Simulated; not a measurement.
# One shape, several levels: CH3S− (SMILES C[S-])

We compute a comparison of 6 runs (UHF/STO-3G, UB3LYP/STO-3G, r2SCAN0/STO-3G, wB97X/STO-3G, RPA@PBE/STO-3G, UCCSD(T)/STO-3G) of CH3S−. 

The results are computed with an electronic-structure code.

4 further runs of the same task are left out: 4 that didn't finish.

### 1 The system as given

The species is CH3S− (5 atoms), meant as a singlet with charge -1. As SMILES, `C[S-]`. The S2–C1 distance was set to 2.708 Å, away from the relaxed value. At this shape a bond of the SMILES string is far longer than usual.

Bond lengths: C1–H3 1.097 Å, C1–H4 1.096 Å, C1–H5 1.097 Å. Angles: H3–C1–H4 108.4°, H3–C1–H5 108.4°, H4–C1–H5 108.4°. A long bond or contact: C1–S2 2.708 Å.

### 2 A single-point energy at UHF/STO-3G (run 1)

molecule.yaml reads:

```yaml
crystal:
  periodic: [false, false, false]
  atoms:
    - symbol: C
      position_ang: [-0.890253, 0.204864, 0.482800]
    - symbol: S
      position_ang: [1.442490, -0.332230, -0.782910]
    - symbol: H
      position_ang: [-1.041783, -0.488166, 1.319100]
    - symbol: H
      position_ang: [-1.734583, 0.103564, -0.209040]
    - symbol: H
      position_ang: [-0.886233, 1.228114, 0.877680]
basis:
  gaussian: {orbitals: STO-3G}
total_charge: -1
magnetization: {spin_polarized: true}
hamiltonian: {xc: hf}
accuracy: high
```

Command:

```bash
$ dft run molecule.yaml --threads 1 --pin off --max-ram 2610MiB --events-out events.jsonl --progress --plain --runs-dir runs
```

What it wrote:

```text
Warning: RAYON_NUM_THREADS=1 ignored (pool sized by the plan → 1); use --threads N
Functional definition: HF
  name "HF"
  exchange = exact_x
  correlation = 0
268 factors; integrals over basis functions are off by at most 2.6e-8 eV
mean field evaluation 1: about -11743.2180 eV, gradient 2.5e1 eV
mean field evaluation 2: about -11743.2418 eV, gradient 2.5e1 eV
mean field evaluation 4: about -11754.2736 eV, gradient 5.5e0 eV
mean field evaluation 8: about -11754.4599 eV, gradient 3.7e-2 eV
mean field evaluation 16: about -11754.4599 eV, gradient 4.1e-4 eV
mean field evaluation 32: about -11754.5591 eV, gradient 6.4e-1 eV
mean field evaluation 64: about -11754.8443 eV, gradient 1.9e-8 eV
mean field evaluation 96: about -11754.8443 eV, gradient 1.9e-5 eV
mean field evaluation 128: about -11754.8442 eV, gradient 1.2e-2 eV
mean field evaluation 160: about -11754.8443 eV, gradient 7.3e-4 eV
mean field evaluation 192: about -11754.8440 eV, gradient 2.5e-2 eV
mean field evaluation 224: about -11754.8442 eV, gradient 1.2e-2 eV
mean field evaluation 256: about -11754.1395 eV, gradient 3.6e0 eV
mean field evaluation 288: about -11751.2086 eV, gradient 4.5e0 eV
mean field evaluation 320: about -11754.8442 eV, gradient 1.2e-3 eV
mean field evaluation 352: about -11754.8442 eV, gradient 4.3e-3 eV
mean field evaluation 384: about -11754.5758 eV, gradient 2.6e0 eV
mean field evaluation 416: about -11754.8442 eV, gradient 1.6e-4 eV
mean field evaluation 448: about -11754.8443 eV, gradient 2.2e-4 eV
mean field evaluation 480: about -11751.6866 eV, gradient 2.0e1 eV
mean field -11754.84426242 eV, -431.9825589242 hartree, gradient 1.3e-8 eV, S^2 0.756308; 6 other end points of the search recorded, 0 dependent functions left out
reference -11754.84426242 eV, -431.9825589242 hartree; 13, 13 occupied and 4, 4 virtual orbitals, 268 factors
Total energy: -11754.84426242 eV, -431.9825589242 hartree
```

Run time: 1.4 s. Hardware: 1 thread of Arm Neoverse V1, shared host.

### 3 A single-point energy at UB3LYP/STO-3G (run 2)

job.yaml reads:

```yaml
crystal:
  periodic: [false, false, false]
  atoms:
    - {symbol: C, position_ang: [-0.890253, 0.204864, 0.482800]}
    - {symbol: S, position_ang: [1.442490, -0.332230, -0.782910]}
    - {symbol: H, position_ang: [-1.041783, -0.488166, 1.319100]}
    - {symbol: H, position_ang: [-1.734583, 0.103564, -0.209040]}
    - {symbol: H, position_ang: [-0.886233, 1.228114, 0.877680]}
basis:
  gaussian:
    orbitals: STO-3G
total_charge: -1
magnetization:
  spin_polarized: true
hamiltonian:
  xc: {name: B3LYP}
accuracy: high
```

Command:

```bash
$ dft run job.yaml --threads 1 --pin off --max-ram 2610MiB --events-out events.jsonl --progress --plain --runs-dir runs
```

What it wrote (excerpt; [...] marks lines left out):

```text
Warning: RAYON_NUM_THREADS=1 ignored (pool sized by the plan → 1); use --threads N
Functional definition: B3LYP
  name "B3LYP"
[...]
268 factors; integrals over basis functions are off by at most 2.6e-8 eV
[...]
mean field -11780.10417037 eV, -432.9108434197 hartree, gradient 1.4e-8 eV, S^2 0.446469; 7 other end points of the search recorded, 0 dependent functions left out
reference -11780.10419722 eV, -432.9108444063 hartree; 13, 13 occupied and 4, 4 virtual orbitals, 268 factors
Total energy: -11780.10419722 eV, -432.9108444063 hartree
```

It took 33 s on 1 thread of Arm Neoverse V1, shared host; peak memory 0.12 GiB.

Runs 3 to 5 aren't shown in full; the table further down has their settings and results.

### 4 A single-point energy at UCCSD(T)/STO-3G (run 6)

in.yaml reads:

```yaml
crystal:
  periodic: [false, false, false]
  atoms:
    - symbol: C
      position_ang: [-0.890253, 0.204864, 0.482800]
    - symbol: S
      position_ang: [1.442490, -0.332230, -0.782910]
    - symbol: H
      position_ang: [-1.041783, -0.488166, 1.319100]
    - symbol: H
      position_ang: [-1.734583, 0.103564, -0.209040]
    - symbol: H
      position_ang: [-0.886233, 1.228114, 0.877680]
basis:
  gaussian: {orbitals: STO-3G}
total_charge: -1
magnetization: {spin_polarized: true, initial_magnetization: 0}
correlation: {method: ccsd_t, frozen_orbitals: {C: 1, H: 0, S: 5}}
accuracy: high
scf: {omitted_lower_state_checks: [cluster_reference, increment]}
```

Command:

```bash
$ dft run in.yaml --threads 1 --pin off --max-ram 2610MiB --events-out events.jsonl --progress --plain --runs-dir runs
```

What it wrote:

```text
Warning: RAYON_NUM_THREADS=1 ignored (pool sized by the plan → 1); use --threads N
[... 28 lines left out ...]
6 core orbitals not correlated: weight in the atoms' cores, before any rotation towards them, 1.000 or more for the frozen orbitals, at most 0.000 for the correlated occupied ones
[... 59 lines left out ...]
WARN: these amplitudes may be one of several solutions (largest doubles amplitude 0.29, level shift 3.94 eV)
Total energy: -11757.40918304 eV, -432.0768180187 hartree
Checks for a lower state left out: cluster_reference, increment
```

Run time: 2.8 s. Hardware: 1 thread of Arm Neoverse V1, shared host.

### 5 Overview of the runs

| run | level | frozen core orbitals | energy (Eh) | wall time |
| --- | --- | --- | --- | --- |
| 1 | UHF/STO-3G | – | -431.982559 | 1.4 s |
| 2 | UB3LYP/STO-3G | – | -432.910844 | 33 s |
| 3 | r2SCAN0/STO-3G | – | -432.857867 | 2.1 s |
| 4 | wB97X/STO-3G | – | -432.885801 | 3.9 s |
| 5 | RPA@PBE/STO-3G | 6 | -432.163892 | 1.4 s |
| 6 | UCCSD(T)/STO-3G | 6 | -432.076818 | 2.8 s |

### 6 Results

```
                                          quantity          value
                               run 6: total energy  -432.07682 Eh
run 6: correlation energy (6 core orbitals frozen)      -94.3 mEh
                             run 6: (T) correction      -1.88 mEh
          run 6: ⟨S²⟩ of the reference determinant          0.756
                              run 6: T1 diagnostic          0.151
```

**Reading.** Totals of different functionals can't be ranked against each other. In run 5 the log says that unrestricted orbitals would lower the reference, so the values rest on an unstable closed-shell determinant (other closed-shell runs at this shape may share the fault). In runs 1, 2, 3, 4, 5, 6 the basis is minimal, so the values are rough. Spin contamination of the reference: run 1 ⟨S²⟩ = 0.76, run 6 ⟨S²⟩ = 0.76, run 2 ⟨S²⟩ = 0.45. Where it is this large, the reference is a mixture of spin states, and values that rest on it are in doubt. All runs together took 45 s, the longest 33 s.
